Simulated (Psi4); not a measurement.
# C2H4OS (SMILES CC(=O)S) at SVWN5/def2-SVP

What is the energy change on altering one bond length of C2H4OS at SVWN5/def2-SVP? 

The calculation is run with Psi4 1.11.

5 further runs of the same task are left out: 4 that didn't finish, 1 set aside as unsound or not needed.

### 1 The structure to begin with

C2H4OS: 8 atoms, total charge 0, spin state singlet. SMILES: `CC(=O)S`. The coordinates come from a PBE0-D4/def2-TZVP relaxation. This is one conformer, not always the lowest.

Bond lengths: C1–C2 1.502 Å, C2–O3 1.197 Å, C2–S4 1.790 Å, C1–H5 1.089 Å, C1–H6 1.091 Å, C1–H7 1.093 Å, S4–H8 1.343 Å. Angles: C1–C2–O3 124.3°, C1–C2–S4 112.8°, O3–C2–S4 122.9°, C2–C1–H5 109.1°, C2–C1–H6 111.9°, C2–C1–H7 108.4°, C2–S4–H8 94.2°, H5–C1–H6 110.6°, H5–C1–H7 108.7°, H6–C1–H7 108.0°.

### 2 A single-point energy at SVWN5/def2-SVP

The input, job.dat:

```
memory 2.2 GB

molecule geom {
  0 1
  C      0.009370     1.055190    -0.001860
  C      0.278630    -0.411990    -0.177640
  O      1.155120    -0.860900    -0.857880
  S     -0.880520    -1.440710     0.717560
  H      0.927940     1.610960    -0.185020
  H     -0.384160     1.280630     0.989940
  H     -0.737970     1.359090    -0.739990
  H     -0.368420    -2.592290     0.254890
  symmetry c1
  no_reorient
  no_com
}

set globals {
  basis                def2-SVP
  reference            rks
  puream               true
  e_convergence        1e-09
  d_convergence        1e-08
  scf_type             pk
  dft_radial_points    99
  dft_spherical_points 590
}

result, w = energy("scf", dft_functional={"name": "SVWN5", "x_functionals": {"LDA_X": {}}, "c_functionals": {"LDA_C_VWN": {}}}, return_wfn=True)
```

Run with:

```
$ psi4 job.dat job.out -n 1
```

job.out:

```text
[...]
  Running in c1 symmetry.
[...]
  Nuclear repulsion =  154.200136318152857
[...]
  Multiplicity = 1
[...]
  Nalpha       = 20
  Nbeta        = 20
[...]
    Number of basis functions: 80
[...]
   @RKS iter   1:  -548.78313616658727    1.08667e-01   1.08881e-02 ADIIS/DIIS
[...]
   @RKS iter  13:  -549.16886588356931   -2.61480e-12   3.29141e-09 DIIS
[...]
    Orbital Energies [Eh]
    ---------------------
    Doubly Occupied:
       1A    -87.699166     2A    -18.607991     3A     -9.895756
       4A     -9.802488     5A     -7.652340     6A     -5.714237
       7A     -5.709474     8A     -5.704125     9A     -0.958488
      10A     -0.717926    11A     -0.662795    12A     -0.489672
      13A     -0.428490    14A     -0.418203    15A     -0.401646
      16A     -0.355903    17A     -0.343186    18A     -0.340850
      19A     -0.240209    20A     -0.224806
[...]
  @RKS Final Energy:  -549.16886588356931
   => Energetics <=
    Nuclear Repulsion Energy =            154.2001363181528575
    One-Electron Energy =               -1064.1274530883742955
    Two-Electron Energy =                 404.6524448782218997
    DFT Exchange-Correlation Energy =     -43.8939939915697721
    Empirical Dispersion Energy =           0.0000000000000000
    VV10 Nonlocal Energy =                  0.0000000000000000
    Total Energy =                       -549.1688658835693104
[...]
 Multipole Moments:
 ------------------------------------------------------------------------------------
     Multipole            Electronic (a.u.)      Nuclear  (a.u.)        Total (a.u.)
 ------------------------------------------------------------------------------------
 L = 1.  Multiply by 2.5417464519 to convert [e a0] to [Debye]
 Dipole X            :          6.5528788           -6.9579149           -0.4050361
 Dipole Y            :         46.5094383          -46.1489450            0.3604933
 Dipole Z            :         -7.0595643            7.2957412            0.2361770
 Magnitude           :                                                    0.5914298
[...]
```

Run time: 6.9 s. Hardware: 1 thread of Intel Xeon 6975P-C (Granite Rapids), shared host; peak memory 0.52 GiB.

### 3 The distorted shape at the same level

The input, calc.dat:

```
memory 2.2 GB

molecule {
  0 1
  C     -0.071407     1.495339     0.050873
  C      0.278630    -0.411990    -0.177640
  O      1.155120    -0.860900    -0.857880
  S     -0.880520    -1.440710     0.717560
  H      0.847163     2.051109    -0.132287
  H     -0.464937     1.720779     1.042673
  H     -0.818747     1.799239    -0.687257
  H     -0.368420    -2.592290     0.254890
  symmetry c1
}

set basis def2-SVP
set puream true
set e_convergence 1e-09
set d_convergence 1e-08
set scf_type pk
set dft_radial_points 99
set dft_spherical_points 590

E, wfn = energy('scf', dft_functional={"name": "SVWN5", "x_functionals": {"LDA_X": {}}, "c_functionals": {"LDA_C_VWN": {}}}, return_wfn=True)
oeprop(wfn, 'QUADRUPOLE', 'WIBERG_LOWDIN_INDICES', 'DIPOLE', title='SCF')
```

Run with:

```
$ psi4 -i calc.dat -o calc.out -n 1
```

calc.out:

```text
[...]
  Running in c1 symmetry.
[...]
  Nuclear repulsion =  145.224925265358962
[...]
  Multiplicity = 1
[...]
  Nalpha       = 20
  Nbeta        = 20
[...]
    Number of basis functions: 80
[...]
   @RKS iter   1:  -548.75938749107570   -1.87081e-01   1.04662e-02 ADIIS/DIIS
[...]
   @RKS iter  13:  -549.11877628963339   -1.36424e-12   3.53699e-09 DIIS
[...]
    Orbital Energies [Eh]
    ---------------------
    Doubly Occupied:
       1A    -87.713730     2A    -18.628621     3A     -9.915799
       4A     -9.809750     5A     -7.666069     6A     -5.728193
       7A     -5.723338     8A     -5.717718     9A     -0.967947
      10A     -0.711801    11A     -0.619042    12A     -0.490673
      13A     -0.413020    14A     -0.396853    15A     -0.390800
      16A     -0.360999    17A     -0.352610    18A     -0.335832
      19A     -0.249457    20A     -0.229167
[...]
  @RKS Final Energy:  -549.11877628963339
   => Energetics <=
    Nuclear Repulsion Energy =            145.2249252653589622
    One-Electron Energy =               -1046.0682612967234490
    Two-Electron Energy =                 395.4740400665148741
    DFT Exchange-Correlation Energy =     -43.7494803247837538
    Empirical Dispersion Energy =           0.0000000000000000
    VV10 Nonlocal Energy =                  0.0000000000000000
    Total Energy =                       -549.1187762896333879
[...]
 Multipole Moments:
 ------------------------------------------------------------------------------------
     Multipole            Electronic (a.u.)      Nuclear  (a.u.)        Total (a.u.)
 ------------------------------------------------------------------------------------
 L = 1.  Multiply by 2.5417464519 to convert [e a0] to [Debye]
 Dipole X            :         -0.0296973           -0.3742486           -0.4039459
 Dipole Y            :         -4.8507365            4.9310549            0.0803185
 Dipole Z            :          0.2038560            0.0559341            0.2597901
 Magnitude           :                                                    0.4869438
 L = 2.  Multiply by 1.3450342976 to convert [e a0^2] to [Debye ang]
 Quadrupole XX       :       -114.0049236           88.6724153          -25.3325083
 Quadrupole XY       :        -32.3239971           32.7240063            0.4000092
[...]
```

Run time: 6.3 s. Hardware: 1 thread of Intel Xeon 6975P-C (Granite Rapids), shared host; peak memory 0.51 GiB.

### 4 What came out

At SVWN5/def2-SVP:

| quantity | value |
| --- | --- |
| first shape: total energy | -549.16887 Eh |
| first shape: dipole moment | 1.50 D |
| first shape: HOMO energy | -6.12 eV |
| first shape: LUMO energy | -1.62 eV |
| first shape: HOMO–LUMO gap | 4.50 eV |
| distorted shape: total energy | -549.11878 Eh |
| distorted shape: dipole moment | 1.24 D |
| distorted shape: HOMO energy | -6.24 eV |
| distorted shape: LUMO energy | -1.80 eV |
| distorted shape: HOMO–LUMO gap | 4.43 eV |
| energy change with the C1–C2 bond stretched from 1.502 to 1.953 Å | 1.363 eV |

What this shows: With the C1–C2 bond stretched from 1.502 to 1.953 Å the energy rises by 1.36 eV (31 kcal/mol). The first shape isn't relaxed at this level, so the change isn't measured from a minimum.
